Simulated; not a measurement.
Two isomers of C3H6N2O: A = `C=NC(=N)OC`, B = `CN=C(O)C=N`.

Program: an electronic-structure code. Geometries: PBE0-D4/def2-TZVP. ΔE: electronic, gas phase. CBS: MP2 limit from def2 TZ/QZ plus the TZ coupled-cluster correction, frozen cores. Functionals use def2-TZVPP. B3LYP here is the variant with VWN-RPA as its local correlation; programs differ in this. One conformer a species, not always the lowest.

Question: Which is lower in electronic energy at CCSD(T)/CBS, and by how much? (Best estimate.)

Answer: Computed: B, by 23.4 kJ/mol.

Question: Give E(B) − E(A) in kJ/mol with r2SCAN-D4, CCSD/def2-TZVPP, HF/def2-TZVPP, ωB97M-V, B2PLYP, B3LYP-D4, PBE0-D4. (Best estimate.)

Answer: The calculation gave: r2SCAN-D4 -21.4, CCSD/def2-TZVPP -20.7, HF/def2-TZVPP -6.2, ωB97M-V -20.6, B2PLYP -20.6, B3LYP-D4 -19.1, PBE0-D4 -23.0. None reverses the order clearly.

Largest T1 diagnostic: 0.014.

In def2-TZVPP, CCSD(T) changes the Hartree–Fock value by −15.5 kJ/mol (the triples alone add −1.0 kJ/mol) and MP2 changes it by −19.8 kJ/mol.

Wall times of runs on species here (12 atoms): PBE0-D4/def2-TZVPP single point (2 runs), 2.7 to 3 s each; CCSD(T)/def2-TZVPP single point (2 runs), 3.8 to 4.6 min each. They ran on 4 threads of Arm Neoverse V1 or Arm Neoverse V2. The hosts were shared, and the program was a development build.
